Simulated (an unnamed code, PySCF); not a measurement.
Molecule: 3-fluorobut-3-enal, C₄H₅FO, charge 0, multiplicity 1. 
Coordinates optimised at B3LYP-D3(BJ)/def2-TZVP (unnamed code):
```xyz
11

C     -1.9598    -0.3652    -0.6546
C     -0.9815    -0.0685     0.1812
F     -1.1389     0.9442     1.0734
C      0.3674    -0.6940     0.2898
C      1.4753     0.2397    -0.1686
O      2.4005    -0.1159    -0.8464
H     -1.8332    -1.1622    -1.3713
H     -2.8941     0.1764    -0.6333
H      0.4222    -1.6148    -0.2876
H      0.5605    -0.9314     1.3434
H      1.3825     1.2896     0.1722
```


Quantity: enthalpy of formation at 298 K (from the atomisation energy, B3LYP-D3(BJ)/def2-TZVP harmonic zero-point and thermal terms from the unnamed code, and the atoms' enthalpies of formation in the G2/97 table; no spin-orbit terms, and no core term in the frozen-core levels), in kcal/mol. Correlated levels leave the core frozen unless marked. UHF or UKS for open shells. Spin-orbit coupling is left out. Non-relativistic. The coupled-cluster limit lacks core correlation, which all-electron functionals hold. CBS(X,Y): correlation extrapolated as X^-3; Hartree-Fock from the larger set. The bracket is a focal-point correction in the basis named.

```csv
level,program,enthalpy of formation at 298 K (kcal/mol)
HF/aug-cc-pVDZ,unnamed code,268.0
HF/cc-pVTZ,unnamed code,255.3
HF-D3(BJ)/def2-TZVPD,PySCF + dftd3,216.8
PBE/def2-TZVPD,unnamed code,-103.7
PBE-D3(BJ)/def2-TZVPD,unnamed code + dftd3,-108.6
PBE0/STO-3G,unnamed code,-197.6
BHLYP-D3(BJ)/def2-TZVPD,unnamed code + dftd3,-21.7
TPSSh-D3(BJ)/def2-TZVPD,PySCF + dftd3,-65.9
wB97X-V/def2-TZVPD,unnamed code,-66.8
B2PLYP/def2-TZVPD,unnamed code,-54.8
PBE-QIDH/def2-TZVPD,unnamed code,-59.7
RI-MP2/aug-cc-pVTZ,unnamed code,-71.5
RI-MP2/aug-cc-pVQZ,unnamed code,-85.8
CCSD(T)/cc-pVDZ,unnamed code,21.2
"RI-MP2/CBS(cc-pVTZ,cc-pVQZ)+[CCSD(T)-MP2]/cc-pVTZ",unnamed code,-65.2
```
